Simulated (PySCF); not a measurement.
Gas-phase reaction: 4 CHClF₂ ⇌ 2 F + 2 CHF₃ + CCl₂ + CH₂Cl₂

Computed with PySCF and rigid-rotor harmonic-oscillator thermochemistry at 1 bar. 'Table' is the NASA 1993 thermochemical table (part measured, part estimated). † marks an energy on the PBE0/def2-TZVP geometry and frequencies. MP2 and CCSD(T) freeze the core. Open shells (unrestricted): F (multiplicity 2, electronic degeneracy 6); the rest are closed-shell singlets. Spin-orbit splitting is ignored; it lowers the true energy and changes the entropy of F. B3LYP is the form with VWN-RPA correlation. MP2 isn't extrapolated to the basis-set limit; its ΔH°(298 K) is 860.7 kJ in def2-SVP and 876.5 kJ in def2-TZVPP. CCSD(T) isn't extrapolated to the basis-set limit; its ΔH°(298 K) is 795.8 kJ in def2-SVP and 810.3 kJ in def2-TZVPP. The harmonic model lacks anharmonicity and excited electronic states, which grow with temperature; levels with a mode under 35 cm⁻¹ are left out. The table's entry may be an old estimate for CHClF₂, CHF₃, CCl₂ (not checked at source). Warning, large T1 diagnostic: CCl₂ (CCSD(T)/def2-SVP†).

ΔH° and ΔS° at 298 K: table 850 kJ, 249 J/K; B3LYP/def2-TZVP† 823 kJ, 251 J/K; CCSD(T)/def2-SVP† 796 kJ, 251 J/K; M06-2X/def2-TZVP† 850 kJ, 251 J/K; MP2/def2-SVP† 861 kJ, 251 J/K; PBE0/def2-QZVP† 844 kJ, 251 J/K.

**Question.** With the heat capacities included, give log10 K at 500, 1000, 1200, 1400, 2500 K for each.

**Answer.** 
```json
[
 {"T (K)": "500", "table": "-75.7", "B3LYP/def2-TZVP†": "-72.8", "CCSD(T)/def2-SVP†": "-70.0", "M06-2X/def2-TZVP†": "-75.6", "MP2/def2-SVP†": "-76.7", "PBE0/def2-QZVP†": "-75.0"},
 {"T (K)": "1000", "table": "-31.1", "B3LYP/def2-TZVP†": "-29.7", "CCSD(T)/def2-SVP†": "-28.2", "M06-2X/def2-TZVP†": "-31.1", "MP2/def2-SVP†": "-31.6", "PBE0/def2-QZVP†": "-30.7"},
 {"T (K)": "1200", "table": "-23.6", "B3LYP/def2-TZVP†": "-22.5", "CCSD(T)/def2-SVP†": "-21.3", "M06-2X/def2-TZVP†": "-23.7", "MP2/def2-SVP†": "-24.1", "PBE0/def2-QZVP†": "-23.4"},
 {"T (K)": "1400", "table": "-18.3", "B3LYP/def2-TZVP†": "-17.4", "CCSD(T)/def2-SVP†": "-16.3", "M06-2X/def2-TZVP†": "-18.4", "MP2/def2-SVP†": "-18.8", "PBE0/def2-QZVP†": "-18.1"},
 {"T (K)": "2500", "table": "-4.2", "B3LYP/def2-TZVP†": "-3.9", "CCSD(T)/def2-SVP†": "-3.3", "M06-2X/def2-TZVP†": "-4.5", "MP2/def2-SVP†": "-4.7", "PBE0/def2-QZVP†": "-4.3"}
]
```
Ten kJ in ΔG° is worth 1.04 decades in K at 500 K and 0.21 at 2500 K. Holding ΔH° and ΔS° at their 298 K values would give -4.8 (table), -4.1 (B3LYP/def2-TZVP†), -3.5 (CCSD(T)/def2-SVP†) at 2500 K.
